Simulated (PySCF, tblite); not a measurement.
# C₂H₄F₂O: protonation, NMR shifts, part 3 of 3

tblite 0.8.0 and PySCF 2.14.0. Atoms count from 0.

## (18) NMR shifts (C2H5F2O+): GIAO PBE0/pcSseg-1

Job settings and geometry (Å):

```
{"job": {"kind": "nmr", "xc": "PBE0", "basis": "pcSseg-1", "pop": false}, "charge": 1, "multiplicity": 1}
O      1.285222    -0.515439    -0.708385
C     -0.150059    -0.724104    -0.383479
C     -0.487099     0.286769     0.691208
F      0.292358     0.023652     1.754116
F     -0.129456     1.495644     0.204778
H      1.452892     0.419075    -0.967733
H     -0.688203    -0.565623    -1.326225
H     -0.232431    -1.768074    -0.056474
H     -1.551582     0.286377     0.976559
H      1.870622    -0.729313     0.050680
```

With the program's defaults for keys left out, this is: GIAO PBE0/pcSseg-1 NMR shielding, non-relativistic, gas phase.

What it wrote:

```text
coarse grid: 8536 points
cycle   1  E = -353.2764042358  dE =  9.838e-01  |g| = 7.176e-01  |ddm| = 2.486e+00
cycle   2  E = -353.2126408794  dE =  6.376e-02  |g| = 9.978e-01  |ddm| = 8.712e-01
cycle   3  E = -353.3641112264  dE = -1.515e-01  |g| = 6.521e-02  |ddm| = 4.991e-01
cycle   4  E = -353.3647575899  dE = -6.464e-04  |g| = 1.604e-02  |ddm| = 4.893e-02
cycle   5  E = -353.3647993974  dE = -4.181e-05  |g| = 4.415e-03  |ddm| = 1.458e-02
cycle   6  E = -353.3648035318  dE = -4.134e-06  |g| = 5.520e-04  |ddm| = 3.421e-03
final grid: 83696 points
cycle   7  E = -353.4158913233  dE = -3.510e-05  |g| = 7.943e-03  |ddm| = 1.624e-02
cycle   8  E = -353.4158826154  dE =  8.708e-06  |g| = 1.085e-02  |ddm| = 9.498e-03
cycle   9  E = -353.4159034588  dE = -2.084e-05  |g| = 7.837e-04  |ddm| = 5.175e-03
cycle  10  E = -353.4159035659  dE = -1.071e-07  |g| = 1.646e-04  |ddm| = 5.726e-04
cycle  11  E = -353.4159035708  dE = -4.885e-09  |g| = 2.848e-05  |ddm| = 1.053e-04
cycle  12  E = -353.4159035709  dE = -1.438e-10  |g| = 1.225e-05  |ddm| = 2.257e-05
converged SCF energy = -353.4159035709

GIAO shielding tensors (ppm)
atom      isotropic    diamagn.    paramagn.     s11        s22        s33       span
  0 O      306.788     386.065     -79.276    268.796    306.950    344.619     75.823
  1 C      100.401     250.225    -149.825     73.166     85.240    142.796     69.630
  2 C       71.715     239.073    -167.358     54.848     68.133     92.163     37.315
  3 F      321.926     472.188    -150.261    205.387    325.503    434.890    229.503
  4 F      324.958     473.176    -148.218    207.738    326.957    440.179    232.441
  5 H       24.468      27.630      -3.163     15.250     20.892     37.261     22.011
  6 H       26.046      27.597      -1.551     22.591     24.637     30.910      8.320
  7 H       26.033      27.372      -1.339     22.765     24.625     30.710      7.944
  8 H       24.638      26.290      -1.652     21.292     23.416     29.205      7.913
  9 H       24.828      27.107      -2.279     16.160     20.266     38.058     21.898
```

Wall time 5.8 s (1 thread of Arm Neoverse V1, shared host); peak memory 0.51 GiB.

Shifts follow as δ = σ(reference) − σ, with reference shieldings (ppm) from runs at the same level and on the same kind of geometry: ¹H TMS 31.27, ¹³C TMS 184.4, ¹⁹F CFCl3 177.2, ¹⁷O H2O 334.6. The references are single molecules in the gas phase, so shifts against H2O, NH3, PH3, H3PO4 or CFCl3 are not on the usual liquid scales and can be off by tens of ppm. Atoms listed in one row are averaged.

| atoms | environment | σ (ppm) | δ (ppm) |
| --- | --- | --- | --- |
| C2 | carbon bonded to C, 2 F, H | 71.7 | 112.7 |
| C1 | carbon bonded to C, O, 2 H | 100.4 | 84.0 |
| H8 | hydrogen on a carbon bonded to C, 2 F | 24.64 | 6.63 |
| H5, H9 | hydrogen on an oxygen bonded to C | 24.65 | 6.62 |
| H6, H7 | hydrogen on a carbon bonded to C, O | 26.04 | 5.23 |
| O0 | oxygen bonded to C, 2 H | 306.8 | 27.8 |
| F3, F4 | fluorine bonded to C | 323.4 | -146.2 |

## (19) Spectra of the species

Job settings and geometry (Å):

```
{"job": {"kind": "pa", "geom": {"xc": "PBE0", "basis": "def2-SVP", "d3": "d3bj", "grid": 1}, "hess": 1, "level": {"xc": "wB97X", "basis": "def2-TZVP", "d3": "d3bj", "solvents": ["dimethylsulfoxide", "ethanol"]}, "spectra": true}, "charge": 0, "multiplicity": 1}
O      1.323013    -0.915881     0.034032
C      0.065916    -0.551111    -0.440823
C     -0.558326     0.518073     0.425698
F      0.256712     1.607016     0.422465
F     -1.752448     0.886381    -0.079463
H      1.879431    -0.128518     0.013738
H      0.079589    -0.163928    -1.479058
H     -0.579741    -1.441952    -0.425474
H     -0.689898     0.199952     1.474666
```

What it wrote:

```text
nmr OCC(F)F +0: GIAO PBE0/pcSseg-1 NMR shielding, non-relativistic, gas phase
nmr [OH2+]CC(F)F +1: GIAO PBE0/pcSseg-1 NMR shielding, non-relativistic, gas phase
```

It took 11 s on 1 thread of Arm Neoverse V1, shared host; peak memory 0.51 GiB.

This step only lists the spectra that were run on the species above.

## (20) Single point (C2H4F2O): LC-wPBE/def2-TZVP

Geometry: PBE0-D3(BJ)/def2-SVP.

Job settings and geometry (Å):

```
{"job": {"kind": "sp", "xc": "LC-wPBE", "basis": "def2-TZVP", "grid": 2}, "charge": 0, "multiplicity": 1}
O      1.323013    -0.915881     0.034032
C      0.065916    -0.551111    -0.440823
C     -0.558326     0.518073     0.425698
F      0.256712     1.607016     0.422465
F     -1.752448     0.886381    -0.079463
H      1.879431    -0.128518     0.013738
H      0.079589    -0.163928    -1.479058
H     -0.579741    -1.441952    -0.425474
H     -0.689898     0.199952     1.474666
```

What it wrote:

```text
coarse grid: 7912 points
cycle   1  E = -353.3146080973  dE =  7.708e-01  |g| = 9.595e-01  |ddm| = 2.116e+00
cycle   2  E = -353.3074316962  dE =  7.176e-03  |g| = 1.068e+00  |ddm| = 9.311e-01
cycle   3  E = -353.4732729307  dE = -1.658e-01  |g| = 5.198e-02  |ddm| = 4.394e-01
cycle   4  E = -353.4737577650  dE = -4.848e-04  |g| = 1.859e-02  |ddm| = 4.269e-02
cycle   5  E = -353.4738281549  dE = -7.039e-05  |g| = 7.222e-03  |ddm| = 1.972e-02
cycle   6  E = -353.4738368946  dE = -8.740e-06  |g| = 2.276e-03  |ddm| = 5.323e-03
final grid: 78320 points
cycle   7  E = -353.4785885089  dE = -9.661e-05  |g| = 1.153e-02  |ddm| = 3.086e-02
cycle   8  E = -353.4785863147  dE =  2.194e-06  |g| = 1.235e-02  |ddm| = 8.727e-03
cycle   9  E = -353.4786057700  dE = -1.946e-05  |g| = 3.830e-04  |ddm| = 4.584e-03
cycle  10  E = -353.4786058007  dE = -3.068e-08  |g| = 1.743e-04  |ddm| = 3.465e-04
cycle  11  E = -353.4786058065  dE = -5.799e-09  |g| = 6.034e-05  |ddm| = 1.450e-04
converged SCF energy = -353.4786058065
```

Run time: 12 s. Hardware: 1 thread of Arm Neoverse V1, shared host; peak memory 0.53 GiB.

## (21) Single point (C2H5F2O+): LC-wPBE/def2-TZVP

Geometry: PBE0-D3(BJ)/def2-SVP.

Job settings and geometry (Å):

```
{"job": {"kind": "sp", "xc": "LC-wPBE", "basis": "def2-TZVP", "grid": 2}, "charge": 1, "multiplicity": 1}
O      1.285222    -0.515439    -0.708385
C     -0.150059    -0.724104    -0.383479
C     -0.487099     0.286769     0.691208
F      0.292358     0.023652     1.754116
F     -0.129456     1.495644     0.204778
H      1.452892     0.419075    -0.967733
H     -0.688203    -0.565623    -1.326225
H     -0.232431    -1.768074    -0.056474
H     -1.551582     0.286377     0.976559
H      1.870622    -0.729313     0.050680
```

What it wrote:

```text
coarse grid: 8536 points
cycle   1  E = -353.6169130280  dE =  1.152e+00  |g| = 8.761e-01  |ddm| = 2.130e+00
cycle   2  E = -353.6446651839  dE = -2.775e-02  |g| = 9.200e-01  |ddm| = 9.296e-01
cycle   3  E = -353.7643435361  dE = -1.197e-01  |g| = 8.096e-02  |ddm| = 3.707e-01
cycle   4  E = -353.7653354852  dE = -9.919e-04  |g| = 2.522e-02  |ddm| = 6.109e-02
cycle   5  E = -353.7654656639  dE = -1.302e-04  |g| = 4.191e-03  |ddm| = 2.607e-02
cycle   6  E = -353.7654709036  dE = -5.240e-06  |g| = 9.112e-04  |ddm| = 6.329e-03
final grid: 83696 points
cycle   7  E = -353.7685446425  dE = -1.061e-04  |g| = 1.047e-02  |ddm| = 3.000e-02
cycle   8  E = -353.7685437327  dE =  9.098e-07  |g| = 1.099e-02  |ddm| = 7.794e-03
cycle   9  E = -353.7685591048  dE = -1.537e-05  |g| = 4.418e-04  |ddm| = 4.094e-03
cycle  10  E = -353.7685591462  dE = -4.145e-08  |g| = 1.607e-04  |ddm| = 3.616e-04
cycle  11  E = -353.7685591523  dE = -6.044e-09  |g| = 4.502e-05  |ddm| = 1.261e-04
converged SCF energy = -353.7685591523
```

It took 15 s on 1 thread of Arm Neoverse V1, shared host; peak memory 0.54 GiB.

## (22) Single point (C2H4F2O): LC-wPBE/def2-TZVP in acetonitrile

Geometry: PBE0-D3(BJ)/def2-SVP.

Job settings and geometry (Å):

```
{"job": {"kind": "sp", "xc": "LC-wPBE", "basis": "def2-TZVP", "grid": 2, "solvent": "acetonitrile"}, "charge": 0, "multiplicity": 1}
O      1.323013    -0.915881     0.034032
C      0.065916    -0.551111    -0.440823
C     -0.558326     0.518073     0.425698
F      0.256712     1.607016     0.422465
F     -1.752448     0.886381    -0.079463
H      1.879431    -0.128518     0.013738
H      0.079589    -0.163928    -1.479058
H     -0.579741    -1.441952    -0.425474
H     -0.689898     0.199952     1.474666
```

What it wrote:

```text
final grid: 78320 points
cycle   1  E = -353.4874993881  dE = -6.826e-04  |g| = 1.777e-02  |ddm| = 1.263e-01
cycle   2  E = -353.4875516805  dE = -5.229e-05  |g| = 1.598e-02  |ddm| = 3.216e-02
cycle   3  E = -353.4875896080  dE = -3.793e-05  |g| = 2.673e-03  |ddm| = 8.949e-03
cycle   4  E = -353.4875933135  dE = -3.706e-06  |g| = 5.705e-04  |ddm| = 8.405e-03
cycle   5  E = -353.4875935229  dE = -2.093e-07  |g| = 1.695e-04  |ddm| = 1.804e-03
cycle   6  E = -353.4875935312  dE = -8.334e-09  |g| = 7.961e-05  |ddm| = 2.559e-04
converged SCF energy = -353.4875935312
```

It took 7.9 s on 1 thread of Arm Neoverse V1, shared host; peak memory 0.64 GiB.

## (23) Single point (C2H5F2O+): LC-wPBE/def2-TZVP in acetonitrile

Geometry: PBE0-D3(BJ)/def2-SVP.

Job settings and geometry (Å):

```
{"job": {"kind": "sp", "xc": "LC-wPBE", "basis": "def2-TZVP", "grid": 2, "solvent": "acetonitrile"}, "charge": 1, "multiplicity": 1}
O      1.285222    -0.515439    -0.708385
C     -0.150059    -0.724104    -0.383479
C     -0.487099     0.286769     0.691208
F      0.292358     0.023652     1.754116
F     -0.129456     1.495644     0.204778
H      1.452892     0.419075    -0.967733
H     -0.688203    -0.565623    -1.326225
H     -0.232431    -1.768074    -0.056474
H     -1.551582     0.286377     0.976559
H      1.870622    -0.729313     0.050680
```

What it wrote:

```text
final grid: 83696 points
cycle   1  E = -353.8850412561  dE = -1.770e-03  |g| = 2.557e-02  |ddm| = 2.066e-01
cycle   2  E = -353.8851617459  dE = -1.205e-04  |g| = 2.086e-02  |ddm| = 4.280e-02
cycle   3  E = -353.8852215164  dE = -5.977e-05  |g| = 4.465e-03  |ddm| = 1.097e-02
cycle   4  E = -353.8852274981  dE = -5.982e-06  |g| = 1.058e-03  |ddm| = 8.327e-03
cycle   5  E = -353.8852278555  dE = -3.573e-07  |g| = 2.634e-04  |ddm| = 2.580e-03
cycle   6  E = -353.8852278820  dE = -2.659e-08  |g| = 7.054e-05  |ddm| = 3.984e-04
cycle   7  E = -353.8852278837  dE = -1.639e-09  |g| = 3.539e-05  |ddm| = 2.141e-04
converged SCF energy = -353.8852278837
```

It took 10 s on 1 thread of Arm Neoverse V1, shared host; peak memory 0.71 GiB.

## (24) Protonation: LC-wPBE/def2-TZVP

This step combines the energies above: geometries from PBE0-D3(BJ)/def2-SVP, zero-point and thermal terms from PBE0-D3(BJ)/def2-SVP.

Job settings and geometry (Å):

```
{"job": {"kind": "pa", "geom": {"xc": "PBE0", "basis": "def2-SVP", "d3": "d3bj", "grid": 1}, "hess": 1, "level": {"xc": "LC-wPBE", "basis": "def2-TZVP", "solvents": ["acetonitrile"]}}, "charge": 0, "multiplicity": 1}
O      1.323013    -0.915881     0.034032
C      0.065916    -0.551111    -0.440823
C     -0.558326     0.518073     0.425698
F      0.256712     1.607016     0.422465
F     -1.752448     0.886381    -0.079463
H      1.879431    -0.128518     0.013738
H      0.079589    -0.163928    -1.479058
H     -0.579741    -1.441952    -0.425474
H     -0.689898     0.199952     1.474666
```

Output (the driver's rows laid out field by field):

```text
protonation site by site, LC-wPBE/def2-TZVP // PBE0-D3(BJ)/def2-SVP

row 1
  formula                 C2H5F2O
  charge                  1
  multiplicity            1
  smiles                  [OH2+]CC(F)F
  kept                    yes
  pieces                  1
  point_group             C1
  atom                    0
  element                 O
  electronic              761.27
  enthalpy                734.1
  free_energy             703.34
  solution                acetonitrile 986.06
  share_gas               1.0
  share_solution          acetonitrile 1.0
```

Run time: 45 s. Hardware: 1 thread of Arm Neoverse V1, shared host; peak memory 0.71 GiB.

Energy given off on adding a proton (kJ/mol, gas phase, 298 K for the thermal columns):

| site | product | electronic | enthalpy | free energy |
| --- | --- | --- | --- | --- |
| O0 | [OH2+]CC(F)F | 761.3 | 734.1 | 703.3 |

Free energies in a continuum (kJ/mol, same sign; the bare proton is left unsolvated, so these are no solution acidities or basicities): acetonitrile: O0 986.1.

## (25) Summary of results

What follows sums up all 3 parts.

```
                                                                 quantity                 value
                                strongest single infrared mode (GFN2-xTB)  385 cm⁻¹, 174 km/mol
                                             zero-point energy (GFN2-xTB)         39.1 kcal/mol
                                                              point group                    C1
                                     rotational constants (main isotopes)  9.19, 3.81, 2.90 GHz
                       proton affinity (−ΔH), O0 (wB97X-D3(BJ)/def2-TZVP)          738.1 kJ/mol
                                   ¹³C shifts against TMS (PBE0/pcSseg-1)       118.8, 65.4 ppm
   ¹H shifts against TMS (PBE0/pcSseg-1, means over atoms taken as alike)  5.67, 3.59, 0.53 ppm
                                   ¹⁷O shifts against H2O (PBE0/pcSseg-1)              13.1 ppm
¹⁹F shifts against CFCl3 (PBE0/pcSseg-1, means over atoms taken as alike)            -146.2 ppm
                            proton affinity (−ΔH), O0 (LC-wPBE/def2-TZVP)          734.1 kJ/mol
```

What this shows: All 21 modes are real, so the xTB geometry is a minimum. The strongest single mode, at 385 cm⁻¹, moves mainly H5. Unscaled tight-binding wavenumbers are off by several per cent, some by more. Its intensities can rank the bands wrongly. Relaxing lowered the energy by 0.032 eV in 4 steps; the close pair that moved most is C1–C2, from 1.531 to 1.511 Å (PBE0/def2-SVP). The proton affinity (−ΔH) at O0 is 738.1 kJ/mol at wB97X-D3(BJ)/def2-TZVP; zero-point and thermal terms move it by -27.1 kJ/mol from the electronic value. The most deshielded hydrogen is H8 (hydrogen on an sp3 CH bonded to 2 F), at 5.67 ppm: its carbon carries F, an electronegative neighbour. At PBE0/pcSseg-1: The widest tensor belongs to F3, F4: span 162 ppm, with a paramagnetic part of -149 ppm.
